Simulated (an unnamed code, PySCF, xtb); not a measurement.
Noncovalent pair: CH4O (SMILES CO) (first 6 atoms) with CH5N (SMILES CN); geometry from B3LYP-D3(BJ)/def2-TZVP, rigid monomers moved along the line of their centres of mass till H6···N8 is 1.71 Å.
(charge 0, multiplicity 1):
| atom | x (Å) | y (Å) | z (Å) |
|---|---|---|---|
| C | 0.7367 | 0.2766 | 0.2620 |
| O | 0.5017 | -0.9136 | 0.9811 |
| H | -0.1938 | 0.7666 | -0.0550 |
| H | 1.3031 | 0.0207 | -0.6346 |
| H | 1.3266 | 1.0048 | 0.8358 |
| H | 0.0076 | -0.6872 | 1.7961 |
| C | 0.5882 | 0.0395 | 4.1024 |
| N | -0.6242 | -0.2386 | 3.3242 |
| H | 1.0946 | 0.9051 | 3.6749 |
| H | 1.2665 | -0.8091 | 4.0171 |
| H | 0.4069 | 0.2359 | 5.1650 |
| H | -1.2656 | 0.5448 | 3.3565 |
| H | -1.1172 | -1.0420 | 3.6961 |

Interaction energies are E(AB) − E(A) − E(B) at the monomers' geometry in the complex; basis-set methods are counterpoise corrected. Rows marked so take none.

Cores are frozen in the correlated methods. Rows in 3-21G, 6-31G*, STO-3G carry no dispersion term and start afresh at each structure (6-31G* with six Cartesian d functions).

Codes used: unnamed code (Gaussian orbitals); PySCF for 3-21G rows, 6-31G* rows, STO-3G rows, the dispersion terms; xtb for the GFN methods. Each number belongs to the level named beside it.

```json
[
 {"level": "GFN-FF", "interaction energy (kcal/mol)": "-5.63"},
 {"level": "HF/STO-3G (no counterpoise)", "interaction energy (kcal/mol)": "-5.30"},
 {"level": "HF/3-21G (no counterpoise)", "interaction energy (kcal/mol)": "-10.67"},
 {"level": "HF/6-31G*", "interaction energy (kcal/mol)": "-3.10"},
 {"level": "BP86/6-31G* (no counterpoise)", "interaction energy (kcal/mol)": "-8.40"},
 {"level": "r2SCAN-D3(BJ)/def2-TZVPPD", "interaction energy (kcal/mol)": "-7.74"},
 {"level": "PBE0/def2-TZVPPD", "interaction energy (kcal/mol)": "[?]"},
 {"level": "M06-2X/6-31G* (no counterpoise)", "interaction energy (kcal/mol)": "[?]"},
 {"level": "CCSD(T)/aug-cc-pVDZ", "interaction energy (kcal/mol)": "-5.39"}
]
```

Question: What belongs in the gaps?

Answer: 
- PBE0/def2-TZVPPD, interaction energy (kcal/mol): -6.50
- M06-2X/6-31G* (no counterpoise), interaction energy (kcal/mol): -9.74

The unnamed code is a program for electronic structure.
